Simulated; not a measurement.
Consider the substitution at a C–S bond: `FCSS` + `CCN` → `CCNCF` + `SS`.

Isolated molecules relaxed with PBE0-D4/def2-TZVP; ΔE leaves out vibrations. CCSD(T)/CBS is the MP2 limit (def2-TZVPP, def2-QZVPP) plus CCSD(T) − MP2 in def2-TZVPP, frozen cores. This one scheme is used for every species. DFT in def2-TZVPP. One conformer a species, not always the lowest.

`FCSS`:

Cartesian coordinates in Å:
```
F 0.076 -0.279 1.610
C -0.775 -0.171 0.539
S -0.051 -0.772 -0.983
S 1.193 0.754 -1.518
H -1.653 -0.800 0.722
H -1.061 0.876 0.427
H 2.271 0.392 -0.798
```

`CCN`:

Z-matrix (Å, degrees):
```
C
C 1 1.521
H 1 1.094 2 110.9
H 1 1.094 2 111.5 3 120.1
H 1 1.094 2 110.9 3 -119.7
N 2 1.454 1 115.8 3 59.8
H 2 1.095 1 109.6 3 -178.0
H 2 1.095 1 109.6 3 -62.3
H 6 1.013 2 110.3 1 -58.7
H 6 1.013 2 110.3 1 58.7
```

`CCNCF`:

Z-matrix (Å, degrees):
```
C
C 1 1.516
H 1 1.092 2 112.0
H 1 1.092 2 110.7 3 121.0
H 1 1.092 2 110.0 3 -119.0
N 2 1.458 1 112.4 3 -66.5
H 2 1.093 1 109.1 3 175.4
H 2 1.098 1 109.7 3 58.6
C 6 1.398 2 117.5 1 67.0
H 6 1.010 2 111.5 1 -162.7
F 9 1.412 6 113.6 2 61.6
H 9 1.091 6 111.0 2 -57.2
H 9 1.092 6 110.0 2 -179.6
```

`SS`:

Cartesian coordinates in Å:
```
S 1.084 0.101 -0.284
S -0.530 0.220 0.968
H 0.847 -1.119 -0.804
H -1.402 0.797 0.119
```

Question: Is it downhill or uphill in electronic energy at CCSD(T)/CBS, and by how much? (Best estimate.)

Answer: Computed: Downhill: ΔE = -7.0 kJ/mol.

Question: What do these levels give: revPBE-D4, BHLYP-D4, PBE-QIDH, r2SCAN, CCSD/def2-TZVPP, MP2/def2-QZVPP? (Best estimate.)

Answer: The calculation gave: revPBE-D4 -2.1, BHLYP-D4 -11.1, PBE-QIDH -8.1, r2SCAN -4.9, CCSD/def2-TZVPP -12.4, MP2/def2-QZVPP -5.4 kJ/mol.

Largest T1 diagnostic among the species: 0.012.

From PBE to PBE0 (25 % exact exchange), in def2-TZVPP and without D4, ΔE moves by −3.3 kJ/mol. In def2-TZVPP, CCSD(T) changes the Hartree–Fock value by +4.7 kJ/mol (the triples alone add +1.8 kJ/mol) and MP2 changes it by +7.8 kJ/mol.

Wall times of runs on species here (4 to 13 atoms): revPBE-D4/def2-TZVPP single point (4 runs), 0.55 to 1.8 s each on 2 to 4 threads; PBE-D4/def2-TZVPP single point (4 runs), 0.65 to 2.6 s each on 2 to 4 threads; PBE0-D4/def2-TZVPP single point (4 runs), 0.65 to 3.1 s each on 2 to 4 threads; PBE0-D4/def2-TZVP relaxation (4 runs), 4.2 to 36 s each on 2 to 4 threads; CCSD(T)/def2-QZVPP single point, 21 s on 2 threads; PBE0-D4/def2-TZVP vibrational analysis (4 runs), 11 s to 2.1 min each on 2 to 4 threads. They ran on Arm Neoverse V1 or Arm Neoverse V2 (where recorded). Some hosts were shared, so the times are rough. The program was a development build.
